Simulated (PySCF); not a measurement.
An unknown is described by computed data only.

Formula: C5H8O.

| Property | Result |
| --- | --- |
| 13C NMR | chemical shifts (computed TMS as zero) by class: 198.0 (1 C), 161.3 (1 C), 140.7 (1 C), 28.1 (1 C), 18.1 (1 C) ppm [GIAO PBE0/pcSseg-1] |
| NMR, other nuclei | isotropic shieldings of nuclei other than C and H, by class: -345 (1 O) ppm [GIAO PBE0/pcSseg-1] |
| Triplet | lowest triplet excitation (Tamm–Dancoff): 3.33 eV [TDA CAM-B3LYP/def2-SVPD] |
| Dipole | 3.04 D [CAM-B3LYP/def2-SVPD] |
| 1H NMR | chemical shifts (computed TMS as zero) by class: 9.77 (1 H), 6.64 (1 H), 6.08 (1 H), 2.38 (2 H), 1.07 (3 H) ppm [GIAO PBE0/pcSseg-1] |
| Rotational structure | rotational constants A, B, C: 4.188, 3.479, 2.139 GHz [GFN2-xTB] |
| Polarisability | 64.7 au [CAM-B3LYP/def2-SVPD] |
| UV, strongest line | among the 8 lowest singlet transitions: S2 at 6.06 eV (205 nm, f = 0.317) [TDDFT CAM-B3LYP/def2-SVPD] |
| UV, first state | lowest singlet excitation: 3.86 eV (321 nm, f = 0.000) [TDDFT CAM-B3LYP/def2-SVPD] |

Electronic properties: PySCF, gas phase, density fitting. Levels stand in brackets. Isolated species at its GFN2-xTB geometry (one conformer only). Each NMR value is the plain mean over a class of atoms that symmetry, rotation or inversion makes alike.

**Question.** What is the compound? Reason from the data.

**Answer.** Numbering: `[CH2:1]=[C:2]([CH:3]=[O:4])[CH2:5][CH3:6]`. Its formula, C5H8O, gives 2 degrees of unsaturation: 0 rings and 2 π bonds in the structure found. 5 carbons fall into 5 classes; from least to most shielded: aldehyde carbon [C3] (198.0 ppm), fully substituted alkene carbon [C2] (161.3 ppm), terminal =CH2 carbon [C1] (140.7 ppm), allylic carbon [C5] (28.1 ppm), methyl carbon [C6] (18.1 ppm). Hydrogen classes from least to most shielded: 1 H on an aldehyde carbon, C3 (9.77 ppm), 1 H on a terminal =CH2 carbon, C1 (6.64 ppm), 1 H on a terminal =CH2 carbon, C1 (6.08 ppm), 2 H on an allylic carbon, C5 (2.38 ppm, a mean of values up to 0.9 ppm apart in this geometry), 3 H on a methyl carbon, C6 (1.07 ppm, a mean of values up to 0.8 ppm apart in this geometry). The other shieldings belong to: -345 ppm, aldehyde oxygen [O4]. S1 is mainly HOMO→LUMO (weight 0.93); the largest Löwdin shares of the orbital it empties are 0.58 on the aldehyde oxygen, 0.16 on the aldehyde carbon, 0.10 on the fully substituted alkene carbon and 0.09 on the formyl hydrogen, of the orbital it fills 0.26 on the terminal =CH2 carbon, 0.23 on the aldehyde oxygen, 0.22 on the aldehyde carbon and 0.16 on the fully substituted alkene carbon. The optimised geometry has point group C1 and is an asymmetric top. Structure: 2-ethylacrolein, `C=C(C=O)CC`. Computed isomers that give other values at the same levels: `O=C1CCCC1` (13C chemical shifts (computed TMS as zero) by class: 222.6 (1 C), 40.6 (2 C), 26.6 (2 C) ppm); `O[C@H]1C=CCC1` (13C chemical shifts (computed TMS as zero) by class: 142.4 (1 C), 140.8 (1 C), 83.6 (1 C), 36.4 (1 C), 34.3 (1 C) ppm); `C=C(C)C(C)=O` (13C chemical shifts (computed TMS as zero) by class: 200.5 (1 C), 146.7 (1 C), 134.5 (1 C), 30.4 (1 C), 22.8 (1 C) ppm). The assignments are read from this structure; whether some other isomer fits the data as well wasn't checked.

Conformer computed: `[CH2:1]=[C:2]([CH:3]=[O:4])[CH2:5][CH3:6]`: C1–C2–C3–O4 -179°, C1–C2–C5–C6 -101°.

Wall time of the runs with 14 atoms in the input: PBE0/pcSseg-1 NMR shielding (4 runs), 12 to 20 s each; TDDFT CAM-B3LYP/def2-SVPD, 25 s. They ran on one thread (processor not recorded). The times give a sense of scale, and aren't a controlled comparison.
